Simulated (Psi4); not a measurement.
# UOMP2/def2-SVPD (density fitting for correlation) run of C3H3 (cyclopropenyl radical)

Aim: the vertical electron affinity of C3H3 (cyclopropenyl radical) at UOMP2/def2-SVPD (density fitting for correlation), from 2 runs. 

The results are computed with Psi4 1.11.

3 further runs of the same task are left out: 3 set aside as unsound or not needed.

### Step 1. The molecule

The species is C3H3 (6 atoms), meant as a doublet with charge 0. SMILES: `[CH]1C=C1`. Geometry: relaxed at PBE0-D4/def2-TZVP.

Bond lengths: C1–C2 1.451 Å, C1–C3 1.451 Å, C2–C3 1.307 Å, C1–H4 1.090 Å, C2–H5 1.077 Å, C3–H6 1.077 Å. Angles: C1–C2–C3 63.2°, C2–C1–C3 53.5°, C1–C3–C2 63.2°, C1–C2–H5 148.3°, C3–C2–H5 148.5°, C2–C1–H4 129.6°, C3–C1–H4 129.6°, C1–C3–H6 148.3°, C2–C3–H6 148.5°.

### Step 2. A single-point energy at UOMP2/def2-SVPD (density fitting for correlation)

c3h3.py

```python
import psi4

psi4.set_memory(1600000000)
psi4.set_num_threads(1)
psi4.core.set_output_file('c3h3.out', False)

m = psi4.geometry("""
0 2
C
C 1 1.451222
C 2 1.306988 1 63.2386
H 1 1.089921 2 129.60569 3 114.66435
H 2 1.077274 3 148.46888 1 -179.09497
H 3 1.077263 2 148.47327 5 -0.00513
units angstrom
symmetry c1
no_reorient
no_com
""")

options = {'basis': 'def2-SVPD', 'reference': 'uhf', 'puream': True, 'e_convergence': 1e-09, 'd_convergence': 1e-08, 'scf_type': 'pk', 'num_frozen_docc': 3, 'maxiter': 100}
psi4.set_options(options)

energy_value, wavefunction = psi4.energy('omp2', molecule=m, return_wfn=True)
print('E =', round(energy_value, 9))
for k, v in sorted(psi4.core.scalar_variables().items()):
    print(f'{k:45s} {v:18.10f}')
```

Launch:

```console
$ python c3h3.py
```

c3h3.out, shortened:

```text
[...]
  Running in c1 symmetry.
[...]
  Nuclear repulsion =   58.270541114478419
[...]
  Multiplicity = 2
[...]
  Nalpha       = 11
  Nbeta        = 10
[...]
    Number of basis functions: 84
[...]
   @UHF iter   1:  -115.06400866123623   -4.69702e-01   3.12698e-03 ADIIS/DIIS
[...]
   @UHF iter  18:  -115.11372594610026   -4.54037e-11   6.76501e-09 DIIS
[...]
   @S^2 Observed:                7.612526127E-01
[...]
    Orbital Energies [Eh]
    ---------------------
    Alpha Occupied:
       1A    -11.265892     2A    -11.263823     3A    -11.254257
       4A     -1.183243     5A     -0.806534     6A     -0.775048
       7A     -0.694130     8A     -0.558476     9A     -0.483763
      10A     -0.457866    11A     -0.285626
    Alpha Virtual:
      12A      0.106123    13A      0.120189    14A      0.128473
      15A      0.137385    16A      0.218182    17A      0.237505
      18A      0.255661    19A      0.258517    20A      0.269900
      21A      0.303121    22A      0.320771    23A      0.338066
      24A      0.350213    25A      0.353112    26A      0.376593
[...]
  @UHF Final Energy:  -115.11372594610026
   => Energetics <=
    Nuclear Repulsion Energy =             58.2705411144784193
    One-Electron Energy =                -269.2253914262286685
    Two-Electron Energy =                  95.8411243656499892
    Total Energy =                       -115.1137259461002600
  UHF NO Occupations:
  HONO-2 :    9  A 1.9981306
  HONO-1 :   10  A 1.9971340
[...]
 Multipole Moments:
 ------------------------------------------------------------------------------------
     Multipole            Electronic (a.u.)      Nuclear  (a.u.)        Total (a.u.)
 ------------------------------------------------------------------------------------
 L = 1.  Multiply by 2.5417464519 to convert [e a0] to [Debye]
 Dipole X            :          0.4140913           -0.6445389           -0.2304476
 Dipole Y            :         -0.0762673           -0.1356568           -0.2119241
 Dipole Z            :          0.1513794            0.2689854            0.4203648
 Magnitude           :                                                    0.5241417
[...]
	Warning: cc_lambda option is changed to TRUE
	For this residual convergence, default PCG convergence is:     1.00e-07
[...]
	DF-SCS-MP2 Total Energy (a.u.)     :  -115.48997834549456
	DF-SOS-MP2 Total Energy (a.u.)     :  -115.48683428222607
[...]
	DF-SCS-OMP2 Total Energy (a.u.)    :  -115.49413852792614
	DF-SOS-OMP2 Total Energy (a.u.)    :  -115.46118660013211
	DF-SCS(N)-OMP2 Total Energy (a.u.) :  -115.28248537850347
[...]
	DF-OMP2 Total Energy (a.u.)        :  -115.50126115007505
[...]
```

Run time: 28 s. Hardware: 1 thread of Intel Xeon 6975P-C (Granite Rapids), shared host; peak memory 0.28 GiB.

### Step 3. The singlet anion at the same level

calc.in

```
memory 1600 MB

molecule molecule1 {
  -1 1
  C
  C 1 1.451222
  C 2 1.306988 1 63.2386
  H 1 1.089921 2 129.60569 3 114.66435
  H 2 1.077274 3 148.46888 1 -179.09497
  H 3 1.077263 2 148.47327 5 -0.00513
  symmetry c1
  no_reorient
  no_com
}

set basis def2-SVPD
set puream true
set e_convergence 1e-09
set d_convergence 1e-08
set scf_type pk
set num_frozen_docc 3

energy("omp2")
```

Launch:

```console
$ psi4 calc.in calc.out -n 1
```

calc.out, shortened:

```text
[...]
  Running in c1 symmetry.
[...]
  Nuclear repulsion =   58.270541114478419
[...]
  Multiplicity = 1
[...]
  Nalpha       = 11
  Nbeta        = 11
[...]
    Number of basis functions: 84
[...]
   @RHF iter   1:  -114.84129866404027   -2.46992e-01   6.03336e-03 DIIS/ADIIS
[...]
   @RHF iter  15:  -115.01131577312692   -8.93863e-12   4.85399e-09 DIIS
[...]
    Orbital Energies [Eh]
    ---------------------
    Doubly Occupied:
       1A    -11.023334     2A    -11.021347     3A    -10.940207
       4A     -0.917155     5A     -0.545053     6A     -0.536279
       7A     -0.433766     8A     -0.277515     9A     -0.212038
      10A     -0.188309    11A      0.048831
[...]
  @RHF Final Energy:  -115.01131577312692
   => Energetics <=
    Nuclear Repulsion Energy =             58.2705411144784193
    One-Electron Energy =                -274.4713707278984884
    Two-Electron Energy =                 101.1895138402931451
    Total Energy =                       -115.0113157731269240
[...]
 Multipole Moments:
 ------------------------------------------------------------------------------------
     Multipole            Electronic (a.u.)      Nuclear  (a.u.)        Total (a.u.)
 ------------------------------------------------------------------------------------
 L = 1.  Multiply by 2.5417464519 to convert [e a0] to [Debye]
 Dipole X            :          0.0608676           -0.6445389           -0.5836713
 Dipole Y            :         -0.5604320           -0.1356568           -0.6960887
 Dipole Z            :          1.1113882            0.2689854            1.3803736
 Magnitude           :                                                    1.6524657
[...]
	Warning: cc_lambda option is changed to TRUE
	For this residual convergence, default PCG convergence is:     1.00e-07
[...]
	DF-MP2 Total Energy (a.u.)         :  -115.44069417046562
[...]
	DF-MP2 Total Energy (a.u.)         :  -115.44680980062363
[...]
	DF-OMP2 Total Energy (a.u.)        :  -115.44680980062452
[...]
```

It took 14 s on 1 thread of Intel Xeon 6975P-C (Granite Rapids), shared host; peak memory 0.28 GiB.

### Step 4. Outcome

At UOMP2/def2-SVPD (density fitting for correlation), 3 core orbitals frozen:

| quantity | value |
| --- | --- |
| doublet C3H3: total energy | -115.50126 Eh |
| doublet C3H3: HOMO energy (Hartree–Fock orbitals) (highest over α and β) | -7.77 eV |
| doublet C3H3: LUMO energy (Hartree–Fock orbitals) (lowest over α and β) | 2.89 eV |
| doublet C3H3: correlation energy (3 core orbitals frozen) | -387.5 mEh |
| doublet C3H3: ⟨S²⟩ of the reference determinant | 0.761 |
| singlet anion: total energy | -115.44681 Eh |
| singlet anion: HOMO energy (Hartree–Fock orbitals) | 1.33 eV |
| singlet anion: LUMO energy (Hartree–Fock orbitals) | 7.03 eV |
| singlet anion: HOMO–LUMO gap (to an unbound level, set by the basis) | 5.71 eV |
| singlet anion: correlation energy (3 core orbitals frozen) | -435.5 mEh |
| vertical electron affinity (to the singlet anion) | -1.482 eV |

What this shows: The anion lies 1.48 eV (143 kJ/mol) above the neutral: the electron isn't bound at this level, and such a value depends on the basis. The HOMO (singlet anion) lies at positive energy, 1.33 eV: the electron is unbound at this level or held by a compact basis; values depend on the basis.
